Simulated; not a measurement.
Wurtzite ZnSe (metastable phase), treated with PBEsol-D3(BJ) (plane waves, PAW).

Run with plane-wave cutoff 520 eV, 12×12×6 k mesh (along the axes of the cell as run), Fermi–Dirac smearing 0.01 eV, scalar-relativistic PAW data made under PBE.

Response to compression and expansion:

Shape and atoms are relaxed at each volume.

```csv
V (Å³/atom),P (GPa),direct gap at Γ (eV),c (Å),a (Å)
20.803,3.13,1.578,6.389,3.878
21.237,1.48,1.494,6.429,3.906
21.670,0.00,1.411,6.469,3.933
22.103,-1.33,1.330,6.509,3.960
22.537,-2.52,1.253,6.549,3.987
```

A straight line through the gaps at Γ against ln V gives a volume deformation potential dE_g(Γ)/d ln V of -4.1 eV: the gap at Γ widens under compression.

Note: the bulk modulus comes from volumes at which shape and atoms were relaxed.

Spin–orbit coupling is not included.

The program is a quantum-chemistry and plane-wave code.
